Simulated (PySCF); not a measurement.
H2O, charge -1, doublet, at the geometry of the source list (a state made from the parent by changing its charge; the spin is typed, not shown lowest) (in this run its highest filled SCF level lies above zero, so its values depend strongly on the basis, on diffuse functions most of all). Base run: M062X/def2-SVP (PySCF).

Input for PySCF:
```python
from pyscf import gto, scf, dft, solvent

mol = gto.M(
    atom='''
O     0.01480000    0.37950000    0.02020000
H    -0.77760000   -0.16020000    0.00090000
H     0.76280000   -0.21930000   -0.02110000
''',
    basis='def2-svp',
    charge=-1,
    spin=1,
    verbose=4,
)

mf = dft.UKS(mol)
mf.xc = 'm062x'
mf.kernel()
```

Variants of this job, named by their change:

```tsv
change	ΔE vs base (kcal/mol)
base	0.000
model = IEF-PCM; solvent = n-hexane; vdw_scale = 1.4	-33.74
model = C-PCM; solvent = n-hexane	-35.81
model = IEF-PCM; solvent = n-hexane; vdw_scale = 1.1	-36.13
model = IEF-PCM; solvent = n-hexane; lebedev_order = 11	-35.21
model = IEF-PCM; solvent = water	-75.5
model = IEF-PCM; solvent = n-hexane; vdw_scale = 1.0	-35.87
model = SS(V)PE; solvent = n-hexane	-35.29
model = IEF-PCM; solvent = n-hexane; lebedev_order = 41	-35.77
model = ddCOSMO; solvent = n-hexane	-34.86
model = IEF-PCM; solvent = n-hexane	-35.73
model = IEF-PCM; solvent = n-hexane; r_probe = 0.5	-31.68
```

The base is the gas phase, so ΔE is the electrostatic part of solvation at a fixed geometry, without cavity and dispersion terms.

Open shells are given as the SCF converged; they aren't shown to be the lowest states, and a large step between rows can be another state.

The gas-phase anion may not be bound at this level, which the solvent then changes.
